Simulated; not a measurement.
Job for the program: R-B3LYP/def2-TZVPPD on C2H4 (SMILES C=C) with ghost functions, monomers drawn apart or pushed together. Files ending in .json are basis or fitting sets from the Basis Set Exchange.

Input:
```yaml
crystal:
  periodic: [false, false, false]
  atoms:
    - {symbol: C, position_ang: [-0.77614030, 0.55103119, 7.08363683]}
    - {symbol: C, position_ang: [-0.92966140, -0.75752412, 6.93858871]}
    - {symbol: H, position_ang: [0.18882763, 0.99031196, 7.30495685]}
    - {symbol: H, position_ang: [-1.60816872, 1.23680794, 6.98021651]}
    - {symbol: H, position_ang: [-1.89365895, -1.19729620, 6.71371287]}
    - {symbol: H, position_ang: [-0.09710424, -1.44319491, 7.03975241]}
basis:
  gaussian:
    orbitals: def2-TZVPPD.json
    ghost_atoms:
      - {symbol: Sb, position_ang: [0.61259536, -0.14056545, 0.64658477]}
      - {symbol: H, position_ang: [1.19548628, 0.48732085, -0.84521564]}
      - {symbol: H, position_ang: [1.97672594, 0.46651141, 1.48444945]}
      - {symbol: H, position_ang: [-0.28028033, 1.28752843, 0.95197356]}
hamiltonian:
  xc: {name: B3LYP}
scf: {lower_state_search: off}
```

The log:

```
WARN dft: RAYON_NUM_THREADS=1 ignored (pool sized by the plan → 1); use --threads N
Functional definition: B3LYP
these checks for a lower state are left out or cut short: stability, starts, cluster_reference, orbital_swaps, neighbouring_geometries, increment
integrals: 0.11 GiB planned
1068 factors; their error is unknown
mean field: 1.02 GiB planned
mean field evaluation 1: about -2133.5754 eV, gradient 5.0e1 eV
mean field evaluation 2: about -2130.7046 eV, gradient 5.8e1 eV
mean field evaluation 4: about -2139.5207 eV, gradient 3.8e-1 eV
mean field evaluation 8: about -2139.5100 eV, gradient 8.6e-2 eV
mean field -2139.50998171 eV, -78.6255416160 hartree, gradient 1.5e-6 eV, S^2 0.000000; 0 other end points of the search recorded, 0 dependent functions left out
reference -2139.51020334 eV, -78.6255497605 hartree; 8, 8 occupied and 241, 241 virtual orbitals, 1068 factors
Total energy: -2139.51020334 eV, -78.6255497605 hartree
Checks for a lower state left out: stability, starts, cluster_reference, orbital_swaps, neighbouring_geometries, increment
```

The run converged.

Cost: about 2.9 core-seconds (a rough figure).
